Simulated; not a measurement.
Isomers of C5H8, relaxed with PBE0-D4/def2-TZVP; electronic energies, one conformer each and not always the lowest. Functionals use def2-TZVPP; CBS adds triple-zeta CCSD(T) − MP2 to the MP2 limit of def2-TZVPP and def2-QZVPP.

(1) Order them by energy at frozen-core CCSD(T)/CBS, lowest first. (Best estimate.)
A. `C=C/C=C/C`
B. `CC#CCC`
C. `CC1=CC1C`
D. `C=C1CC1C`
E. `C#CC(C)C`

(2) How do HF/CBS(def2), PBE-D4, B2PLYP, B3LYP place them (kcal/mol, against `C=C/C=C/C`)? (Estimate.)

Results:

(1) A (0.0 kcal/mol), B (11.6 kcal/mol), E (14.7 kcal/mol), D (20.5 kcal/mol), C (31.8 kcal/mol).

(2) The program gave:
```
    isomer  HF/CBS(def2)  PBE-D4  B2PLYP  B3LYP
  `CC#CCC`          10.9    13.6    11.2   12.8
`C=C1CC1C`          23.5    17.9    21.4   22.2
`C#CC(C)C`          16.3    19.4    16.1   19.0
`CC1=CC1C`          35.8    29.5    32.8   34.1
```

B3LYP here is the variant with VWN-RPA as its local correlation; programs differ in this.

Wall times of runs on species here (13 atoms): PBE-D4/def2-TZVPP single point (5 runs), 2.1 to 2.7 s each; CCSD(T)/def2-TZVPP single point (5 runs), 96 s to 3.1 min each. They ran on 4 threads of Arm Neoverse V1 or Intel Xeon Platinum 8488C. The hosts were shared, so the times are rough. The program was a development build.
